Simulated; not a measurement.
Several starts with the same atoms were relaxed. HO2, drawn as [O]O. Multiplicity 2 throughout.

Atoms are numbered as in this geometry, which each start damages in one way:

```xyz
3

O     -0.1434     0.4284     0.0288
O      1.0048    -0.1872    -0.0032
H     -0.8614    -0.2412    -0.0256
```
Charge 0, spin multiplicity 2.

Calculation: frozen-core CCSD(T)/def2-TZVP, unrestricted.

```json
[
 {"": "A", "start": "bond O1-H3 stretched by 1.4 A", "first stationary point": "very flat minimum", "final structure": "separated O2 + H (closest contact O···H 3.8 Å)", "point group": "Cs", "ΔE (kcal/mol)": "49.7"},
 {"": "B", "start": "every atom displaced at random, sigma 0.10 A", "first stationary point": "minimum", "final structure": "same bonds", "point group": "Cs", "ΔE (kcal/mol)": "0.0"},
 {"": "C", "start": "every atom displaced at random, sigma 0.20 A", "first stationary point": "minimum", "final structure": "same bonds", "point group": "Cs", "ΔE (kcal/mol)": "0.0"},
 {"": "D", "start": "all coordinates scaled by 1.25", "first stationary point": "minimum", "final structure": "same bonds", "point group": "Cs", "ΔE (kcal/mol)": "0.0"},
 {"": "E", "start": "bond O1-O2 stretched by 0.9 A", "first stationary point": "minimum", "final structure": "same bonds", "point group": "Cs", "ΔE (kcal/mol)": "0.0"},
 {"": "F", "start": "all coordinates scaled by 0.88", "first stationary point": "minimum", "final structure": "same bonds", "point group": "Cs", "ΔE (kcal/mol)": "0.0"}
]
```

ΔE is the electronic energy of the final structure above the lowest one found. Bonds are judged by distance (1.2 times the sum of covalent radii, 1.32 for bridging hydrogen, 1.5 where pieces are held stiffly; atoms across a flat four-ring of two O, N, S or halogen bridges, and doubly bridged s-block atoms, are not joined). A few starts can't show that the lowest structure is among them.
A: <S²> of the reference determinant is 1.80 against 0.75 for a pure state, so the energy is that of a mixture of spin states.
A: Which piece holds the spin is not read from the run.
A: Distances between the pieces and their soft modes are only loosely converged.
